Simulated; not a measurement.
For Si (R-3, No. 148, 8 atoms in the primitive rhombohedral cell; a and c are those of the hexagonal cell, three times as large; start mp-571520; another form than the element's usual one), PBEsol (plane waves, PAW) gives:

| Quantity | Value |
|---|---|
| equilibrium lattice constant a | 9.364 Å |
| c axis length | 5.604 Å |

### Question
What does r²SCAN-D4 (PAW) give for the same quantities?

### Answer

- lattice constant a: 9.397 Å (increases by 0.4 %)
- lattice parameter c: 5.641 Å (rises by 0.7 %)

Changes are worked out from the printed values.

Unless a cell is named, each level is at its own relaxed cell (PBEsol 17.73, r²SCAN-D4 17.98 Å³/atom).

Caveats: the relaxation could not lower the start's symmetry, so the cell can be a saddle point above a distorted one (PBEsol, r²SCAN-D4). The program's density-functional and Hartree–Fock values are scalar-relativistic unless marked +SOC, with PAW data made under PBE.

A start named mp-… is a Materials Project structure, which need not be a measured phase.
